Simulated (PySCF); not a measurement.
Molecule: SMILES C[C@H]1CS1, C$_{3}$H$_{6}$S.

Molfile (atoms numbered from 1):
```
C3H6S
     RDKit          3D

 10 10  0  0  0  0  0  0  0  0999 V2000
    1.0697   -0.5930    0.3495 C   0  0  0  0  0  0  0  0  0  0  0  0
    0.1679    0.4349   -0.2742 C   0  0  1  0  0  0  0  0  0  0  0  0
   -1.2993    0.2409   -0.2929 C   0  0  0  0  0  0  0  0  0  0  0  0
   -0.7520    1.5603    0.8204 S   0  0  0  0  0  0  0  0  0  0  0  0
    0.5875   -1.0522    1.2252 H   0  0  0  0  0  0  0  0  0  0  0  0
    1.3096   -1.3865   -0.3786 H   0  0  0  0  0  0  0  0  0  0  0  0
    2.0160   -0.1408    0.6808 H   0  0  0  0  0  0  0  0  0  0  0  0
    0.5883    0.9458   -1.1494 H   0  0  0  0  0  0  0  0  0  0  0  0
   -1.7008   -0.6531    0.1976 H   0  0  0  0  0  0  0  0  0  0  0  0
   -1.8622    0.5671   -1.1740 H   0  0  0  0  0  0  0  0  0  0  0  0
  1  2  1  0
  2  3  1  0
  3  4  1  0
  4  2  1  0
  1  5  1  0
  1  6  1  0
  1  7  1  0
  2  8  1  6
  3  9  1  0
  3 10  1  0
M  END
```

Spin–spin couplings on one PBE0-D3(BJ)/def2-SVP geometry, PySCF, gas phase, non-relativistic, equivalent pairs averaged (without the spin–dipole term); isotopes ¹³C, ¹H, ³³S; functional B3LYP.

How do the couplings (Hz) change with the basis set? Times are CPU seconds on shared hosts with different chips, so compare them loosely. Far from the basis limit: 6-31G*, pcJ-0, def2-TZVP, cc-pVTZ.

Answers


```
    basis set  functions  ¹J(C3,H9)  ¹J(C3,H10)  ¹J(C2,H8)  ¹J(C1,H5)  ¹J(C1,C2)  ¹J(C2,C3)  ¹J(C3,S4)  core-s
       6-31G*         72      175.8       175.6      173.1      143.8       56.5       35.9       -7.3     3.2
        pcJ-0         74      150.7       151.3      148.9      115.7       31.5       14.0      -20.0     3.3
    def2-TZVP        166      167.4       168.5      166.2      126.9       43.7       26.7      -11.1      11
        pcJ-1        172      175.5       176.9      173.0      134.5       45.1       28.8      -12.9      16
      cc-pVTZ        208      157.3       159.2      157.0      118.8       34.6       22.6      -11.9      16
aug-cc-pVTZ-J        326      178.0       179.3      175.9      135.4       43.1       26.4      -14.0      36
```

The Fermi-contact term samples the wavefunction at the nucleus, which is why sets with added tight s functions (names with J) are made for couplings.

Hardware for the timed runs behind this: one thread of Arm Neoverse N1 or Arm Neoverse V2 (where recorded). Some machines were shared with other jobs.
